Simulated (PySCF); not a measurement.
## Worked example for acetic acid: proton affinity at atom O3

Structure: `CC(=O)O` (C2H4O2). Atom numbers as in the mapped SMILES `[CH3:1][C:2](=[O:3])[OH:4]`.

Level of theory: ωB97X-D3(BJ)/def2-TZVP single points in PySCF, grid level 2; every species was optimised with PBE0-D3(BJ)/def2-SVP. Zero-point and thermal terms (298.15 K, 1 bar) come from unscaled PBE0-D3(BJ)/def2-SVP harmonic frequencies, with soft modes damped to free rotors in the entropy.

Step: `CC(O)=[OH+]` → `CC(=O)O` + H⁺.

| species | charge | multiplicity | E / Eh |
| --- | --- | --- | --- |
| `CC(O)=[OH+]` | 1 | 1 | -229.562004 |
| `CC(=O)O` | 0 | 1 | -229.246786 |

Thermal terms, products less reactant: Δ(H − E) = -26.83 kJ/mol, Δ(G − E) = -58.40 kJ/mol (the bare proton has no electronic energy, H = 5/2 RT). 1 Eh = 2625.50 kJ/mol.

Q: What are ΔE, ΔH and ΔG of this step?

A: ΔE = 0.315218 Eh = 827.60 kJ/mol; ΔH = 800.8 kJ/mol; ΔG = 769.2 kJ/mol, all in the gas phase at 298.15 K and 1 bar. The digits show the arithmetic; the method itself can be off by 10 kJ/mol or more.

Caveats: O4 is not listed: the run failed or kept an imaginary mode, or the ion rearranged or equalled another; a site not listed may be the best one.

Cost: 3 timed runs behind this (inputs of 8 to 9 atoms) needed 3.1 s to 1.9 min of wall time each, on one thread of Arm Neoverse V2. The hosts were shared with other jobs.
